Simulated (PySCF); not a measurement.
These 2 structures share the formula C8H11N. The calculation used PySCF 2.14.0, PBE0-D3(BJ)/def2-SVP geometry optimisation, gas phase. One conformer each; no zero-point energy, no entropy. No frequencies were run at this level. Point groups hold within 0.08 Å.

Problem. Order them by energy at this level, lowest first, and give relative energies in kJ/mol.
A. `CC1=CC=CC(C)=C1N`
B. `CN(C)C1=CC=CC=C1`

Solution. A (0.0), B (69.6).

As drawn, the lower has an N–H bond, which the higher lacks.

```
       SMILES      E (Eh)  E rel (kJ/mol)  dipole (D)  point group      A, B, C (MHz)
Cc1cccc(C)c1N  -365.56232             0.0        2.04           Cs   2268, 1761, 1004
CN(C)c1ccccc1  -365.53581            69.6        2.09           Cs  3501, 1231, 922.3
```

Problem. How do the relative energies change in single points at PBE0/pcSseg-1 (no added dispersion term) on the same geometries?

Solution. 
| SMILES | PBE0-D3(BJ)/def2-SVP (kJ/mol) | PBE0/pcSseg-1 (kJ/mol) | shift |
| --- | --- | --- | --- |
| Cc1cccc(C)c1N | 0.0 | 0.0 | 0.0 |
| CN(C)c1ccccc1 | 69.6 | 70.0 | +0.4 |

Each column counts from its own lowest isomer. The order is unchanged; the largest shift is 0.4 kJ/mol.

Wall-clock times with 20 atoms in the input: PBE0/pcSseg-1 NMR shielding (2 runs), 32 to 38 s each; PBE0-D3(BJ)/def2-SVP geometry optimisation (2 runs), 85 to 99 s each. They ran on one thread (processor not recorded). Each time covers all that its run computed.
